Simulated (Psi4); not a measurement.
**MgF2 (SMILES [F][Mg][F]): MP3/cc-pVTZ**

What is the energy change on altering one bond length of MgF2 at MP3/cc-pVTZ? 

Program for the calculation: Psi4 1.11.

1 further run of the same task is left out (set aside as unsound or not needed).

## 1. Starting point

MgF2 has 3 atoms, charge 0, and is taken as a singlet. SMILES: `[F][Mg][F]`. The coordinates come from a PBE0-D4/def2-TZVP relaxation.

Bond lengths: F1–Mg2 1.746 Å, Mg2–F3 1.746 Å. Angles: F1–Mg2–F3 180.0°.

## 2. The energy at MP3/cc-pVTZ

File calc.dat:

```
memory 1600 MB

molecule geom {
  0 1
  F     -1.414800     0.734800    -0.700800
  Mg    -0.003600    -0.021600    -0.004400
  F      1.407500    -0.778000     0.691900
  symmetry c1
  no_reorient
  no_com
}

set globals {
  puream true
  e_convergence 1e-09
  d_convergence 1e-08
  scf_type pk
  num_frozen_docc 3
  mp_type conv
}

e, wfn = energy('mp3/cc-pVTZ', return_wfn=True)
```

The run is started by

```console
$ psi4 -n 1 calc.dat calc.out
```

calc.out:

```text
[...]
  Running in c1 symmetry.
[...]
  Nuclear repulsion =   77.741575511207913
[...]
  Multiplicity = 1
[...]
  Nalpha       = 15
  Nbeta        = 15
[...]
    Number of basis functions: 94
[...]
   @RHF iter   1:  -398.55438154631594   -1.24097e+00   7.04540e-03 DIIS/ADIIS
[...]
   @RHF iter  10:  -398.70154924575610   -4.54747e-12   6.15881e-09 DIIS
[...]
    Orbital Energies [Eh]
    ---------------------
    Doubly Occupied:
       1A    -49.050461     2A    -26.198488     3A    -26.198473
       4A     -3.794496     5A     -2.317073     6A     -2.317073
       7A     -2.315530     8A     -1.473599     9A     -1.467512
      10A     -0.601833    11A     -0.581925    12A     -0.566207
      13A     -0.566207    14A     -0.564264    15A     -0.564264
[...]
  @RHF Final Energy:  -398.70154924575610
   => Energetics <=
    Nuclear Repulsion Energy =             77.7415755112079125
    One-Electron Energy =                -715.7314345543722993
    Two-Electron Energy =                 239.2883097974083171
    Total Energy =                       -398.7015492457560981
[...]
 Multipole Moments:
 ------------------------------------------------------------------------------------
     Multipole            Electronic (a.u.)      Nuclear  (a.u.)        Total (a.u.)
 ------------------------------------------------------------------------------------
 L = 1.  Multiply by 2.5417464519 to convert [e a0] to [Debye]
 Dipole X            :          0.2059481           -0.2057912            0.0001569
 Dipole Y            :          1.2245361           -1.2245425           -0.0000065
 Dipole Z            :          0.2512954           -0.2511446            0.0001508
 Magnitude           :                                                    0.0002178
[...]
	SCS-MP2 Total Energy (a.u.)        :  -399.25902867832900
	SOS-MP2 Total Energy (a.u.)        :  -399.25053951502241
[...]
	SOS-PI-MP2 Total Energy (a.u.)     :  -399.29276953573515
[...]
	MP2 Total Energy (a.u.)            :  -399.27600700494230
[...]
	SCS-MP3 Total Energy (a.u.)        :  -399.25625859889743
[...]
	MP3 Total Energy (a.u.)            :  -399.26492668721608
[...]
```

Wall time 8.7 s (1 thread of AMD EPYC 9B45 (Zen 5), shared host); peak memory 0.78 GiB.

## 3. The distorted shape, same level

File calc.py:

```python
import psi4

psi4.set_memory(1600000000)
psi4.set_num_threads(1)
psi4.set_output_file('f2mg.out', False)

m = psi4.geometry("""
0 1
F     -2.543725     1.339901    -1.257903
Mg    -0.003600    -0.021600    -0.004400
F      1.407500    -0.778000     0.691900
symmetry c1
""")

options = {'reference': 'rhf', 'puream': True, 'e_convergence': 1e-09, 'd_convergence': 1e-08, 'scf_type': 'pk', 'num_frozen_docc': 3, 'mp_type': 'conv'}
psi4.set_options(options)

e, wfn = psi4.energy('mp3/cc-pVTZ', molecule=m, return_wfn=True)
print('E =', round(e, 9))
```

The run is started by

```console
$ python calc.py
```

f2mg.out:

```text
[...]
  Running in c1 symmetry.
[...]
  Nuclear repulsion =   59.687050168107199
[...]
  Multiplicity = 1
[...]
  Nalpha       = 15
  Nbeta        = 15
[...]
    Number of basis functions: 94
[...]
   @RHF iter   1:  -398.34951713214099   -1.20494e+00   7.48166e-03 ADIIS/DIIS
[...]
   @RHF iter  12:  -398.53328058720746   -2.33058e-12   1.42288e-09 DIIS
[...]
    Orbital Energies [Eh]
    ---------------------
    Doubly Occupied:
       1A    -49.201725     2A    -26.251765     3A    -26.062276
       4A     -3.931012     5A     -2.453667     6A     -2.453667
       7A     -2.450072     8A     -1.521729     9A     -1.304781
      10A     -0.642224    11A     -0.615278    12A     -0.615278
      13A     -0.416279    14A     -0.416279    15A     -0.390841
[...]
  @RHF Final Energy:  -398.53328058720746
   => Energetics <=
    Nuclear Repulsion Energy =             59.6870501681071985
    One-Electron Energy =                -678.9869178477499645
    Two-Electron Energy =                 220.7665870924352873
    Total Energy =                       -398.5332805872074005
[...]
 Multipole Moments:
 ------------------------------------------------------------------------------------
     Multipole            Electronic (a.u.)      Nuclear  (a.u.)        Total (a.u.)
 ------------------------------------------------------------------------------------
 L = 1.  Multiply by 2.5417464519 to convert [e a0] to [Debye]
 Dipole X            :          0.0000498            0.0000175            0.0000673
 Dipole Y            :          0.0000596            0.0000209            0.0000806
 Dipole Z            :          1.9817765            0.5159868            2.4977633
 Magnitude           :                                                    2.4977633
[...]
	SCS-MP2 Total Energy (a.u.)        :  -399.09895459344614
	SOS-MP2 Total Energy (a.u.)        :  -399.09052507316329
[...]
	SOS-PI-MP2 Total Energy (a.u.)     :  -399.13339003362142
[...]
	MP2 Total Energy (a.u.)            :  -399.11581363401200
[...]
	SCS-MP3 Total Energy (a.u.)        :  -399.09435827236086
[...]
	MP3 Total Energy (a.u.)            :  -399.09742834967096
[...]
```

On the terminal:

```text
E = -399.09742835
```

It took 8.1 s on 1 thread of AMD EPYC 9B45 (Zen 5), shared host; peak memory 0.78 GiB.

## 4. Summary of results

Level: MP3/cc-pVTZ, 3 core orbitals frozen.

```
                                                          quantity          value
                                         first shape: total energy  -399.26493 Eh
                  first shape: HOMO energy (Hartree–Fock orbitals)      -15.35 eV
                  first shape: LUMO energy (Hartree–Fock orbitals)        0.45 eV
                first shape: HOMO–LUMO gap (Hartree–Fock orbitals)       15.81 eV
          first shape: correlation energy (3 core orbitals frozen)     -563.4 mEh
                                     distorted shape: total energy  -399.09743 Eh
              distorted shape: HOMO energy (Hartree–Fock orbitals)      -10.64 eV
              distorted shape: LUMO energy (Hartree–Fock orbitals)       -1.75 eV
            distorted shape: HOMO–LUMO gap (Hartree–Fock orbitals)        8.88 eV
      distorted shape: correlation energy (3 core orbitals frozen)     -564.1 mEh
energy change with the F1–Mg2 bond stretched from 1.746 to 3.143 Å       4.558 eV
```

With the F1–Mg2 bond stretched from 1.746 to 3.143 Å the energy rises by 4.56 eV (440 kJ/mol). The first shape isn't relaxed at this level, so the change isn't measured from a minimum.
